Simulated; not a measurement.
System: fcc Pd. Method: HSE06 (PAW).

A relaxed, unreconstructed slab of the (110) face has 8 atoms, two equal faces of 10.812 Å² each and an energy of -55799.7493 eV. A bulk cell of 2 atoms with the same orientation and in-plane k mesh has -13950.4620 eV. Energies are extrapolated to zero smearing.

Settings: plane-wave cutoff 500 eV, 6×10×1 k mesh (along the axes of the cell as run), Fermi–Dirac smearing 0.1 eV, scalar-relativistic PAW data made under PBE.

Worked out: γ = (E_slab − N E_bulk per atom)/2A = [-55799.7493 − 8 × (-13950.4620/2)]/(2 × 10.812) = 0.0971 eV/Å². With 16.022 J/m² per eV/Å² this is 1.55 J/m², or 1.05 eV per surface cell and face.

Note: exact exchange on metals is sensitive to the k mesh and can open a false gap; the run warned that the count of filled bands differs between k points; the run warned that its SCF threshold was loose for the stress; the run warned that its exchange threshold was loose for the stress.

The program is a quantum-chemistry and plane-wave code.
